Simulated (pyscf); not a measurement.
F–SiH₂–O–SiH₂–O–SiH₃ + hydrogen (H₂) → F–SiH₂–O–SiH₃ + silanol (HO–SiH₃) (four-centre exchange; singlet surface; O–Si, H–H broken, H–Si, H–O formed). PySCF, gas phase, ωB97X-D3(BJ)/def2-SVP geometries. Energies in kJ/mol from the separated reactants.

| level | barrier | reaction energy |
|---|---|---|
| ωB97X-D3(BJ)/def2-TZVP | 244.1 | +118.7 |
| PBE/def2-TZVP | ? | +94.9 |
| B3LYP-D3(BJ)/def2-TZVP | 245.6 | +114.8 |
| PBE0-D3(BJ)/def2-TZVP | 226.7 | +105.2 |
| ωB97M-D3(BJ)/def2-TZVP | ? | ? |
| HF/def2-TZVP | 322.2 | +97.8 |

### Question
Some entries are withheld; supply them.

### Answer

- PBE/def2-TZVP, barrier: 218.3
- ωB97M-D3(BJ)/def2-TZVP, barrier: 240.6
- ωB97M-D3(BJ)/def2-TZVP, reaction energy: +110.5

The functionals in the table span 27.4 kJ/mol in this barrier, from PBE to B3LYP-D3(BJ). On the product side the descent ends in a complex (not fully relaxed), 25.3 kJ/mol under the separated species and 150.8 kJ/mol under the saddle at ωB97X-D3(BJ)/def2-TZVP. One saddle was located; it need not be the lowest between these sides.
